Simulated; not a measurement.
Input file for the program: R-RI-MP2/aug-cc-pVTZ on C3H8 (a complex). Files ending in .json are basis or fitting sets from the Basis Set Exchange.

Input:
```yaml
crystal:
  periodic: [false, false, false]
  atoms:
    - {symbol: C, position_ang: [-0.02385313, 0.00879321, -0.10415846]}
    - {symbol: H, position_ang: [-0.36699033, 1.00581050, -0.37762438]}
    - {symbol: H, position_ang: [0.89607436, 0.08771223, 0.47345059]}
    - {symbol: H, position_ang: [-0.78793375, -0.48643654, 0.49342690]}
    - {symbol: H, position_ang: [0.16271522, -0.57005005, -1.00766269]}
    - {symbol: C, position_ang: [0.23865798, -0.63170144, 3.72224193]}
    - {symbol: C, position_ang: [-0.19825343, 0.61677491, 3.65189772]}
    - {symbol: H, position_ang: [0.41551567, -1.12095681, 4.67249195]}
    - {symbol: H, position_ang: [0.43768181, -1.21527586, 2.83175695]}
    - {symbol: H, position_ang: [-0.37436668, 1.10456881, 2.70117652]}
    - {symbol: H, position_ang: [-0.39739431, 1.20131994, 4.54201181]}
basis:
  gaussian:
    orbitals: aug-cc-pVTZ
    fitting: {mean_field: def2-universal-JKFIT, correlation: aug-cc-pVTZ-RIFIT.json}
magnetization: {spin_polarized: false}
correlation: {method: mp2, electrons: outside_noble_gas}
scf: {lower_state_search: off}
```

The head of its log:

```
WARN dft: RAYON_NUM_THREADS=1 ignored (pool sized by the plan → 1); use --threads N
Functional definition: HF
these checks for a lower state are left out or cut short: stability, starts, cluster_reference, orbital_swaps, neighbouring_geometries, increment
integrals: 0.34 GiB planned
369 factors; integrals over basis functions are off by at most 9.5e-1 eV
mean field: 0.55 GiB planned
mean field evaluation 1: about -3215.1940 eV, gradient 3.6e1 eV
mean field evaluation 2: about -3218.0370 eV, gradient 1.3e1 eV
mean field evaluation 4: about -3218.4983 eV, gradient 2.5e-1 eV
mean field evaluation 8: about -3218.4987 eV, gradient 2.4e-6 eV
mean field -3218.49870037 eV, -118.2776456618 hartree, gradient 2.4e-6 eV, S^2 0.000000; 0 other end points of the search recorded, 0 dependent functions left out
3 core orbitals not correlated
686 factors; their error is unknown
reference -3218.49870037 eV, -118.2776456618 hartree; 10, 10 occupied and 309, 309 virtual orbitals, 686 factors
```

Predict the final total energy.

-118.8204 hartree.
